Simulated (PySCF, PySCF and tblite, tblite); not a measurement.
# C₅H₇+: a path driven as rotation about a bond, and NMR exchange, part 2 of 2

PySCF and tblite. Atoms count from 0.

### 10 Shieldings, end: PBE0/pcSseg-1

The job: settings as JSON, then the geometry in Å.

```
{"job": {"kind": "nmr", "xc": "PBE0", "basis": "pcSseg-1", "pop": false}, "charge": 1, "multiplicity": 1}
C     -2.358471     0.295549     1.083503
C     -1.337289    -0.317683     0.466314
C     -0.091710     0.390941     0.164254
C      1.018227     0.068457    -0.401903
C      2.240157    -0.267273    -1.020023
H     -3.279247    -0.252214     1.299598
H     -2.315520     1.344753     1.389633
H     -1.389797    -1.365845     0.164443
H     -0.008379     1.462288     0.462329
H      3.107372    -0.268971    -0.337412
H      2.423835     0.261699    -1.971384
H      2.056081    -1.339725    -1.294971
```

Standard output:

```text
coarse grid: 9776 points
cycle   1  E = -194.0030508136  dE =  8.079e-01  |g| = 4.016e-01  |ddm| = 3.221e+00
cycle   2  E = -193.8713128826  dE =  1.317e-01  |g| = 8.098e-01  |ddm| = 1.201e+00
cycle   3  E = -194.0553237430  dE = -1.840e-01  |g| = 4.616e-02  |ddm| = 7.209e-01
cycle   4  E = -194.0554301885  dE = -1.064e-04  |g| = 4.397e-02  |ddm| = 7.437e-02
cycle   5  E = -194.0558965586  dE = -4.664e-04  |g| = 1.257e-02  |ddm| = 3.745e-02
cycle   6  E = -194.0559377529  dE = -4.119e-05  |g| = 2.515e-03  |ddm| = 1.275e-02
cycle   7  E = -194.0559394296  dE = -1.677e-06  |g| = 8.719e-04  |ddm| = 2.702e-03
final grid: 93648 points
cycle   8  E = -194.0866029843  dE = -1.875e-05  |g| = 5.636e-03  |ddm| = 3.009e-02
cycle   9  E = -194.0866035565  dE = -5.723e-07  |g| = 5.550e-03  |ddm| = 8.768e-03
cycle  10  E = -194.0866113395  dE = -7.783e-06  |g| = 8.246e-04  |ddm| = 4.355e-03
cycle  11  E = -194.0866115058  dE = -1.663e-07  |g| = 1.663e-04  |ddm| = 6.895e-04
cycle  12  E = -194.0866115114  dE = -5.602e-09  |g| = 7.796e-05  |ddm| = 1.643e-04
cycle  13  E = -194.0866115129  dE = -1.512e-09  |g| = 1.109e-05  |ddm| = 6.599e-05
cycle  14  E = -194.0866115129  dE = -1.393e-11  |g| = 8.614e-06  |ddm| = 1.681e-05
converged SCF energy = -194.0866115129

GIAO shielding tensors (ppm)
atom      isotropic    diamagn.    paramagn.     s11        s22        s33       span
  0 C       27.965     253.627    -225.662    -84.586     11.264    157.218    241.804
  1 C       80.591     255.068    -174.477    -63.965    146.208    159.530    223.495
  2 C       99.369     263.792    -164.423    -22.371    114.068    206.411    228.782
  3 C     -211.972     270.800    -482.772   -382.302   -252.273     -1.341    380.961
  4 C      149.043     253.119    -104.076    127.069    153.926    166.133     39.065
  5 H       24.593      26.696      -2.103     21.617     23.846     28.316      6.699
  6 H       24.212      28.738      -4.527     20.305     24.519     27.811      7.505
  7 H       24.843      30.592      -5.749     22.306     23.376     28.847      6.541
  8 H       22.501      29.661      -7.160     18.936     22.944     25.622      6.687
  9 H       25.932      25.436       0.496     22.695     23.905     31.196      8.501
 10 H       25.918      25.424       0.494     22.693     23.875     31.185      8.492
 11 H       26.263      26.060       0.203     23.200     24.078     31.512      8.312
```

Wall time 6.7 s (1 thread of Intel Xeon 6975P-C, shared host); peak memory 0.57 GiB.

Key values: HOMO -12.47 eV, LUMO -8.80 eV.

### 11 Barriers, rates and exchange

The job: settings as JSON, then the geometry in Å.

```
{"job": {"smiles": "C=CC=C[CH2+]", "charge": 1, "mult": 1, "motion": "rotation", "what": "allyl or dienyl ion", "atoms": [3, 4], "drives": [{"terms": [["t", [2, 3, 4, 10], 0.25], ["t", [2, 3, 4, 11], 0.25], ["t", [9, 3, 4, 10], 0.25], ["t", [9, 3, 4, 11], 0.25]], "by": 180, "n": 12}], "study": "path", "level": {"kind": "nmr", "xc": "PBE0", "basis": "pcSseg-1"}, "fields": [270, 700, 800], "first": 5, "seed": 25, "refine": {"xc": "B3LYP", "basis": "def2-SVP"}, "kind": "path"}, "charge": 1, "multiplicity": 1}
C     -2.116484     0.131107     0.892615
C     -0.921228    -0.253176     0.374754
C      0.021416     0.700645    -0.044954
C      1.291155     0.447741    -0.601638
C      1.868566    -0.777508    -0.699359
H     -2.846474    -0.592378     1.223948
H     -2.384996     1.173365     0.993240
H     -0.697488    -1.307191     0.280508
H     -0.263281     1.743742     0.059221
H      1.841655     1.310552    -0.957295
H      1.406524    -1.678789    -0.325696
H      2.846550    -0.890676    -1.143091
```

Standard output:

```text
stationary points (kcal/mol above the start)
  n  kind          group   xTB      DFT    lowest mode
  0  minimum      C1       0.00     0.00      51.3
  1  saddle       C1      25.32    41.18    -998.1
  2  minimum      C1       4.94    26.49      70.4

GFN2-xTB energies: T/K, barrier G, reaction G (kcal/mol), k forward, k back (1/s)
 150.00    22.80     3.22   1.91e-21    9.4e-17
 200.00    22.85     3.16   4.43e-13   1.27e-09
 250.00    22.91     3.10   4.85e-08   2.48e-05
 298.15    22.97     3.03   9.03e-05     0.0149
 350.00    23.03     2.94     0.0304       2.08
 400.00    23.09     2.85       2.02       73.4
 500.00    23.20     2.67        752    1.1e+04

B3LYP-D3(BJ)/def2-SVP energies: T/K, barrier G, reaction G (kcal/mol), k forward, k back (1/s)
 150.00    40.38    26.33   4.57e-47   1.06e-08
 200.00    40.44    26.28    2.7e-32    0.00139
 250.00    40.50    26.21   2.06e-23       1.68
 298.15    40.55    26.14   1.17e-17        168
 350.00    40.61    26.05   3.18e-13    5.9e+03
 400.00    40.67    25.97      5e-10   7.69e+04
 500.00    40.79    25.78   1.55e-05   2.87e+06

PBE0/pcSseg-1 + D3(BJ) energies: T/K, barrier G, reaction G (kcal/mol), k forward, k back (1/s)
 150.00    38.66    24.77    1.5e-44   1.86e-08
 200.00    38.71    24.72   2.08e-30    0.00211
 250.00    38.77    24.65   6.66e-22       2.35
 298.15    38.83    24.58   2.15e-16        223
 350.00    38.89    24.49   3.81e-12   7.48e+03
 400.00    38.95    24.41   4.39e-09   9.47e+04
 500.00    39.06    24.22   8.81e-05   3.39e+06
```

Barriers by level (kcal/mol; entropies in cal/(mol K)). Zero-point and thermal terms come from xTB in every row. ΔG‡ leaves symmetry out; the rate counts one path; effective ΔG‡, where given, is the barrier that would give that rate by Eyring's equation alone:

```tsv
level	ΔE‡	with zero-point	ΔH‡	ΔS‡	ΔG‡ (298 K)	ΔE of reaction	k at 298 K (1/s)	effective ΔG‡
GFN2-xTB	25.32	22.66	22.42	-1.9	22.97	4.94	9e-05	22.97
B3LYP-D3(BJ)/def2-SVP	42.91	40.25	40.00	-1.9	40.55	28.06	1.2e-17	40.55
PBE0/pcSseg-1 + D3(BJ)	41.18	38.52	38.28	-1.9	38.83	26.49	2.1e-16	38.83
```

Sites that the driver pairs across this motion, and where their lines would merge (no couplings; faster rotations or exchange between molecules can average them sooner):

```tsv
nucleus	sites: shielding (ppm)	proton frequency (MHz)	spread (Hz)	coalescence (K)	lines at 298 K
¹³C	C3: 39.6; C3 (end): -212.0	800	50610	not given	–
¹³C	C4: -10.1; C4 (end): 149.0	800	32012	not given	–
¹³C	C2: -23.9; C2 (end): 99.4	800	24801	not given	–
¹³C	C0: -19.0; C0 (end): 28.0	800	9452	not given	–
¹³C	C1: 41.3; C1 (end): 80.6	800	7899	not given	–
¹H	H11: 22.40; H11 (end): 26.26	800	3093	not given	–
¹H	H9: 23.23; H10: 22.22; H9, H10 (end): 25.93	800	2967	not given	–
¹H	H5: 22.26; H5 (end): 24.59	800	1864	not given	–
```

A dash: the driver gave no coalescence for this row (it judged the minor form too scarce).

Rows that set an atom against itself at the end compare its shielding in the two forms.

### 12 Shieldings, start: PBE0/pcSseg-1

The job: settings as JSON, then the geometry in Å.

```
{"job": {"kind": "nmr", "xc": "PBE0", "basis": "pcSseg-1", "grid": 0, "pop": false}, "charge": 1, "multiplicity": 1}
C     -2.123150     0.134543     0.892295
C     -0.910961    -0.271442     0.410463
C      0.015880     0.691131    -0.050526
C      1.313329     0.462635    -0.581629
C      1.869045    -0.776323    -0.726964
H     -2.861914    -0.585976     1.256415
H     -2.396037     1.194721     0.930276
H     -0.668178    -1.336885     0.385417
H     -0.303130     1.739207     0.008161
H      1.886540     1.342273    -0.886850
H      1.349851    -1.696019    -0.441486
H      2.874641    -0.890430    -1.143317
```

Standard output:

```text
final grid: 9776 points
cycle   1  E = -194.0878842929  dE =  6.686e-01  |g| = 1.846e-01  |ddm| = 3.032e+00
cycle   2  E = -194.0869432498  dE =  9.410e-04  |g| = 2.120e-01  |ddm| = 4.332e-01
cycle   3  E = -194.0975820730  dE = -1.064e-02  |g| = 4.641e-02  |ddm| = 1.710e-01
cycle   4  E = -194.0979059236  dE = -3.239e-04  |g| = 3.145e-02  |ddm| = 5.266e-02
cycle   5  E = -194.0981697671  dE = -2.638e-04  |g| = 2.079e-03  |ddm| = 2.518e-02
cycle   6  E = -194.0981709474  dE = -1.180e-06  |g| = 3.993e-04  |ddm| = 2.622e-03
cycle   7  E = -194.0981709690  dE = -2.158e-08  |g| = 2.628e-04  |ddm| = 5.029e-04
cycle   8  E = -194.0981709874  dE = -1.838e-08  |g| = 8.260e-05  |ddm| = 2.650e-04
cycle   9  E = -194.0981709893  dE = -1.922e-09  |g| = 2.415e-05  |ddm| = 8.233e-05
cycle  10  E = -194.0981709895  dE = -1.490e-10  |g| = 7.738e-06  |ddm| = 2.509e-05
converged SCF energy = -194.0981709895

GIAO shielding tensors (ppm)
atom      isotropic    diamagn.    paramagn.     s11        s22        s33       span
  0 C      -19.014     253.410    -272.424   -139.119    -75.118    157.196    296.316
  1 C       41.343     257.942    -216.599    -64.055     14.322    173.761    237.816
  2 C      -23.853     257.717    -281.571   -124.777    -87.659    140.876    265.654
  3 C       39.607     255.221    -215.614    -73.254     26.024    166.053    239.307
  4 C      -10.083     256.046    -266.129   -133.519    -67.244    170.514    304.033
  5 H       22.241      26.750      -4.508     17.728     23.002     25.994      8.266
  6 H       22.585      28.167      -5.582     17.202     23.825     26.728      9.526
  7 H       22.896      31.910      -9.014     20.920     21.177     26.591      5.671
  8 H       22.388      31.344      -8.956     17.978     22.097     27.089      9.110
  9 H       23.203      28.586      -5.383     21.708     21.793     26.106      4.397
 10 H       22.192      30.260      -8.068     17.232     22.681     26.664      9.432
 11 H       22.372      26.078      -3.707     18.177     22.877     26.061      7.884
```

It took 2.9 s on 1 thread of Intel Xeon 6975P-C, shared host; peak memory 0.57 GiB.

In short: HOMO -13.51 eV, LUMO -9.24 eV.

The input is unsound on purpose (integration grid far too coarse), so these values are not to be used.

### 13 Single-point energy, saddle of leg 1: PBE0/pcSseg-1

The job: settings as JSON, then the geometry in Å.

```
{"job": {"kind": "sp", "xc": "PBE0", "basis": "pcSseg-1", "grid": 0, "pop": false}, "charge": 1, "multiplicity": 1}
C     -2.279944     0.280188     1.024795
C     -1.106819    -0.274697     0.659387
C     -0.101528     0.502149    -0.034315
C      1.104318     0.036038    -0.366364
C      2.095574    -0.674608    -0.966604
H     -3.051495    -0.313381     1.521504
H     -2.504402     1.334259     0.834799
H     -0.892079    -1.325848     0.870326
H     -0.311119     1.561069    -0.231620
H      1.997458     0.763010    -0.843856
H      1.953222    -1.145918    -1.954927
H      3.096813    -0.742260    -0.513126
```

Standard output:

```text
final grid: 9776 points
cycle   1  E = -193.9830791831  dE =  8.633e-01  |g| = 3.522e-01  |ddm| = 3.097e+00
cycle   2  E = -193.8567553372  dE =  1.263e-01  |g| = 7.163e-01  |ddm| = 1.301e+00
cycle   3  E = -194.0323034706  dE = -1.755e-01  |g| = 4.538e-02  |ddm| = 8.987e-01
cycle   4  E = -194.0327331748  dE = -4.297e-04  |g| = 2.818e-02  |ddm| = 8.917e-02
cycle   5  E = -194.0329411615  dE = -2.080e-04  |g| = 7.175e-03  |ddm| = 3.086e-02
cycle   6  E = -194.0329536051  dE = -1.244e-05  |g| = 2.334e-03  |ddm| = 9.256e-03
cycle   7  E = -194.0329549879  dE = -1.383e-06  |g| = 9.923e-04  |ddm| = 2.670e-03
cycle   8  E = -194.0329552580  dE = -2.701e-07  |g| = 3.041e-04  |ddm| = 1.124e-03
cycle   9  E = -194.0329552858  dE = -2.788e-08  |g| = 6.303e-05  |ddm| = 3.668e-04
cycle  10  E = -194.0329552875  dE = -1.661e-09  |g| = 2.575e-05  |ddm| = 1.146e-04
cycle  11  E = -194.0329552876  dE = -1.407e-10  |g| = 1.918e-05  |ddm| = 4.737e-05
converged SCF energy = -194.0329552876
```

Wall time 1.2 s (1 thread of Intel Xeon 6975P-C, shared host); peak memory 0.37 GiB.

This run: HOMO -12.23 eV, LUMO -7.82 eV.

The input is unsound on purpose (integration grid far too coarse), so these values are not to be used.

### 14 Shieldings, end: PBE0/pcSseg-1

The job: settings as JSON, then the geometry in Å.

```
{"job": {"kind": "nmr", "xc": "PBE0", "basis": "pcSseg-1", "grid": 0, "pop": false}, "charge": 1, "multiplicity": 1}
C     -2.358471     0.295549     1.083503
C     -1.337289    -0.317683     0.466314
C     -0.091710     0.390941     0.164254
C      1.018227     0.068457    -0.401903
C      2.240157    -0.267273    -1.020023
H     -3.279247    -0.252214     1.299598
H     -2.315520     1.344753     1.389633
H     -1.389797    -1.365845     0.164443
H     -0.008379     1.462288     0.462329
H      3.107372    -0.268971    -0.337412
H      2.423835     0.261699    -1.971384
H      2.056081    -1.339725    -1.294971
```

Standard output:

```text
final grid: 9776 points
cycle   1  E = -194.0030508136  dE =  8.079e-01  |g| = 4.016e-01  |ddm| = 3.221e+00
cycle   2  E = -193.8713128826  dE =  1.317e-01  |g| = 8.098e-01  |ddm| = 1.201e+00
cycle   3  E = -194.0553237430  dE = -1.840e-01  |g| = 4.616e-02  |ddm| = 7.209e-01
cycle   4  E = -194.0554301885  dE = -1.064e-04  |g| = 4.397e-02  |ddm| = 7.437e-02
cycle   5  E = -194.0558965586  dE = -4.664e-04  |g| = 1.257e-02  |ddm| = 3.745e-02
cycle   6  E = -194.0559377529  dE = -4.119e-05  |g| = 2.515e-03  |ddm| = 1.275e-02
cycle   7  E = -194.0559394296  dE = -1.677e-06  |g| = 8.719e-04  |ddm| = 2.702e-03
cycle   8  E = -194.0559396125  dE = -1.829e-07  |g| = 2.018e-04  |ddm| = 7.335e-04
cycle   9  E = -194.0559396253  dE = -1.278e-08  |g| = 6.252e-05  |ddm| = 2.884e-04
cycle  10  E = -194.0559396263  dE = -1.037e-09  |g| = 1.653e-05  |ddm| = 6.788e-05
cycle  11  E = -194.0559396264  dE = -7.299e-11  |g| = 5.938e-06  |ddm| = 2.044e-05
converged SCF energy = -194.0559396264

GIAO shielding tensors (ppm)
atom      isotropic    diamagn.    paramagn.     s11        s22        s33       span
  0 C       27.951     253.679    -225.727    -84.485     11.102    157.236    241.721
  1 C       80.671     255.153    -174.482    -64.048    146.660    159.400    223.449
  2 C       99.530     263.793    -164.263    -22.306    114.073    206.825    229.131
  3 C     -213.367     271.080    -484.447   -385.671   -253.015     -1.417    384.254
  4 C      149.125     253.333    -104.207    127.087    153.929    166.359     39.273
  5 H       24.573      26.640      -2.067     21.603     23.823     28.294      6.692
  6 H       24.191      28.701      -4.510     20.295     24.495     27.782      7.487
  7 H       24.815      30.543      -5.728     22.279     23.332     28.833      6.553
  8 H       22.464      29.614      -7.150     18.880     22.916     25.596      6.716
  9 H       25.896      25.394       0.502     22.662     23.869     31.157      8.495
 10 H       25.883      25.391       0.492     22.664     23.838     31.148      8.484
 11 H       26.240      26.070       0.170     23.169     24.057     31.494      8.325
```

Wall time 3 s (1 thread of Intel Xeon 6975P-C, shared host); peak memory 0.57 GiB.

Key values: HOMO -12.46 eV, LUMO -8.80 eV.

The input is unsound on purpose (integration grid far too coarse), so these values are not to be used.

### 15 Second level: PBE0/pcSseg-1 + D3(BJ)

The job: settings as JSON, then the geometry in Å.

```
{"job": {"smiles": "C=CC=C[CH2+]", "charge": 1, "mult": 1, "motion": "rotation", "what": "allyl or dienyl ion", "atoms": [3, 4], "drives": [{"terms": [["t", [2, 3, 4, 10], 0.25], ["t", [2, 3, 4, 11], 0.25], ["t", [9, 3, 4, 10], 0.25], ["t", [9, 3, 4, 11], 0.25]], "by": 180, "n": 12}], "study": "path", "level": {"kind": "nmr", "xc": "PBE0", "basis": "pcSseg-1", "bad": "integration grid far too coarse", "grid": 0}, "fields": [270, 700, 800], "first": 5, "seed": 25, "refine": {"xc": "B3LYP", "basis": "def2-SVP"}, "kind": "pathvar"}, "charge": 1, "multiplicity": 1}
C     -2.116484     0.131107     0.892615
C     -0.921228    -0.253176     0.374754
C      0.021416     0.700645    -0.044954
C      1.291155     0.447741    -0.601638
C      1.868566    -0.777508    -0.699359
H     -2.846474    -0.592378     1.223948
H     -2.384996     1.173365     0.993240
H     -0.697488    -1.307191     0.280508
H     -0.263281     1.743742     0.059221
H      1.841655     1.310552    -0.957295
H      1.406524    -1.678789    -0.325696
H      2.846550    -0.890676    -1.143091
```

Standard output:

```text
stationary points (kcal/mol above the start)
  n  kind          group   xTB      DFT    lowest mode
  0  minimum      C1       0.00     0.00      51.3
  1  saddle       C1      25.32    41.23    -998.1
  2  minimum      C1       4.94    26.93      70.4

GFN2-xTB energies: T/K, barrier G, reaction G (kcal/mol), k forward, k back (1/s)
 150.00    22.80     3.22   1.91e-21    9.4e-17
 200.00    22.85     3.16   4.43e-13   1.27e-09
 250.00    22.91     3.10   4.85e-08   2.48e-05
 298.15    22.97     3.03   9.03e-05     0.0149
 350.00    23.03     2.94     0.0304       2.08
 400.00    23.09     2.85       2.02       73.4
 500.00    23.20     2.67        752    1.1e+04

B3LYP-D3(BJ)/def2-SVP energies: T/K, barrier G, reaction G (kcal/mol), k forward, k back (1/s)
 150.00    40.38    26.33   4.57e-47   1.06e-08
 200.00    40.44    26.28    2.7e-32    0.00139
 250.00    40.50    26.21   2.06e-23       1.68
 298.15    40.55    26.14   1.17e-17        168
 350.00    40.61    26.05   3.18e-13    5.9e+03
 400.00    40.67    25.97      5e-10   7.69e+04
 500.00    40.79    25.78   1.55e-05   2.87e+06

PBE0/pcSseg-1 + D3(BJ) energies: T/K, barrier G, reaction G (kcal/mol), k forward, k back (1/s)
 150.00    38.70    25.21    1.3e-44    6.9e-08
 200.00    38.76    25.15   1.86e-30    0.00566
 250.00    38.81    25.08    6.1e-22       5.17
 298.15    38.87    25.01      2e-16        431
 350.00    38.93    24.93   3.57e-12   1.31e+04
 400.00    38.99    24.84   4.15e-09   1.55e+05
 500.00    39.10    24.65   8.43e-05   5.03e+06
```

This level is unsound on purpose: integration grid far too coarse. Its values are not to be used.

Barriers by level (kcal/mol; entropies in cal/(mol K)). Zero-point and thermal terms come from xTB in every row. ΔG‡ leaves symmetry out; the rate counts one path; effective ΔG‡, where given, is the barrier that would give that rate by Eyring's equation alone:

```tsv
level	ΔE‡	with zero-point	ΔH‡	ΔS‡	ΔG‡ (298 K)	ΔE of reaction	k at 298 K (1/s)	effective ΔG‡
GFN2-xTB	25.32	22.66	22.42	-1.9	22.97	4.94	9e-05	22.97
B3LYP-D3(BJ)/def2-SVP	42.91	40.25	40.00	-1.9	40.55	28.06	1.2e-17	40.55
PBE0/pcSseg-1 + D3(BJ)	41.23	38.57	38.32	-1.9	38.87	26.93	2e-16	38.87
```

### 16 Summary of results

The summary covers parts 1 to 2.

```
                               quantity                               value
       barrier (PBE0/pcSseg-1 + D3(BJ))  ΔE‡ 41.2, ΔG‡(298 K) 38.8 kcal/mol
                     barrier (GFN2-xTB)                   ΔE‡ 25.3 kcal/mol
                          rate at 298 K                         2.1e-16 s⁻¹
                        end of the path        26.5 kcal/mol from the start
stages that failed or stayed incomplete                                   1
```

What this shows: The barrier is 41.2 kcal/mol at the DFT level (xTB: 25.3); with thermal terms and the count of paths the DFT value gives a rate of 2.1e-16 s⁻¹ at 298 K. An error of 1.4 kcal/mol changes that rate tenfold. It was not proven that each saddle links the two ends. The moving atom is hydrogen and the barrier is narrow, so tunnelling, which is left out, should speed the exchange. Bonds changed along the way.
